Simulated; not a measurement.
Input file for the program: FCI/cc-pVDZ on BH3 (SMILES B), a point of a bond scan (R = 0.952 Å).

Input:
```yaml
crystal:
  periodic: [false, false, false]
  atoms:
    - {symbol: B, position_ang: [0.00000000, 0.00000000, 0.00000000]}
    - {symbol: H, position_ang: [-0.10181020, 0.94606684, -0.00115606]}
    - {symbol: H, position_ang: [-0.96039555, -0.70151079, -0.01499152]}
    - {symbol: H, position_ang: [1.08765831, -0.48107276, 0.01643660]}
basis:
  gaussian:
    orbitals: cc-pVDZ
magnetization: {spin_polarized: false}
correlation: {method: fci, electrons: outside_noble_gas}
```

The log:

```
WARN dft: RAYON_NUM_THREADS=1 ignored (pool sized by the plan → 1); use --threads N
Functional definition: HF
integrals: 0.01 GiB planned
524 factors; integrals over basis functions are off by at most 2.3e-7 eV
mean field: 0.05 GiB planned
mean field evaluation 1: about -716.5618 eV, gradient 9.6e0 eV
mean field evaluation 2: about -716.5614 eV, gradient 9.6e0 eV
mean field evaluation 4: about -716.9270 eV, gradient 1.5e-1 eV
mean field evaluation 8: about -716.9272 eV, gradient 9.0e-5 eV
mean field -716.92715787 eV, -26.3465871010 hartree, gradient 3.0e-6 eV, S^2 0.000000; 0 other end points of the search recorded, 0 dependent functions left out
1 core orbitals not correlated
reference -716.92715787 eV, -26.3465871010 hartree; 3, 3 occupied and 25, 25 virtual orbitals, 524 factors
configuration interaction: 0.88 GiB planned
state -720.08558270 eV, -26.4626570728 hartree
Total energy: -720.08558270 eV, -26.4626570728 hartree
```

Self-consistency was reached.

Cost: very roughly 7 core-seconds.
